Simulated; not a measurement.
# CSF (quartet): inputs that go wrong

2 inputs are run for CSF (quartet) as typed; the log has to tell whether the result can be used and what must change.

Computed with an electronic-structure code, Gaussian basis. Level: the settings change from run to run.

26 further runs of the same task are left out: 11 that didn't finish, 15 set aside as unsound or not needed.

## (1) The geometry

The geometry is a PBE0/def2-TZVP stationary point (not a proven minimum) of the parent state, kept for this charge and spin.

3 atoms, charge 0, spin multiplicity 4.

Atoms are counted from 1 here; the program's logs count them from 0.

Bond lengths: F1–C2 1.296 Å, C2–S3 1.571 Å. Angles: F1–C2–S3 132.1°.

As a file:

```xyz
3
charge 0, multiplicity 4
F     0.0000   -0.1664    1.5493
C     0.0000    0.4513    0.4103
S     0.0000   -0.0704   -1.0716
```

## (2) Input 1

Input file in.yaml:

```yaml
crystal:
  periodic: [false, false, false]
  atoms:
    - {symbol: F, position_ang: [0.000000, -0.166439, 1.549273]}
    - {symbol: C, position_ang: [0.000000, 0.451313, 0.410307]}
    - {symbol: S, position_ang: [0.000000, -0.070435, -1.071629]}
basis:
  gaussian: {orbitals: cc-pVDZ}
correlation: {active_space: {window: {electrons: 5, orbitals: 5}}}
magnetization: {spin_polarized: true, initial_magnetization: 3}
```

Command:

```bash
$ dft run in.yaml --threads 1 --pin off --events-out ev --progress --plain --max-ram 2393MiB
```

What it wrote:

```text
Error: invalid value for `correlation.active_space`: it starts from restricted Hartree–Fock orbitals; set hamiltonian.xc: hf without magnetization.spin_polarized
```

Run time: 0.03 s. Hardware: 1 thread of AMD EPYC, shared host.

**Diagnosis.** The run was refused. An active space is asked on unrestricted orbitals. Cure: drop spin_polarized: true.

## (3) Input 2

Input file in.yaml:

```yaml
crystal:
  periodic: [false, false, false]
  atoms:
    - {symbol: F, position_ang: [0.000000, -0.166439, 1.549273]}
    - {symbol: C, position_ang: [0.000000, 0.451313, 0.410307]}
    - {symbol: S, position_ang: [0.000000, -0.070435, -1.071629]}
basis:
  gaussian: {orbitals: STO-3G, fitting: {mean_field: def2-universal-jkfit}}
correlation: {method: fic_mrcisd_q, electrons: all, active_space: {window: {electrons: 5, orbitals: 5}}}
magnetization: {spin_polarized: true, initial_magnetization: 3}
```

Same command.

What it wrote:

```text
Error: invalid value for `correlation.active_space`: it starts from restricted Hartree–Fock orbitals; set hamiltonian.xc: hf without magnetization.spin_polarized
```

Run time: 0.03 s. Hardware: 1 thread of AMD EPYC, shared host.

**Diagnosis.** The run was refused. An active space is asked on unrestricted orbitals. Cure: drop spin_polarized: true.

## (4) Summary

```csv
input,level,ended,cause,time
1,"CASSCF(5,5)/cc-pVDZ",refused,an active space is asked on unrestricted orbitals,0.03 s
2,"MRCISD+Q(5,5)/STO-3G",refused,an active space is asked on unrestricted orbitals,0.03 s
```

2 refused.
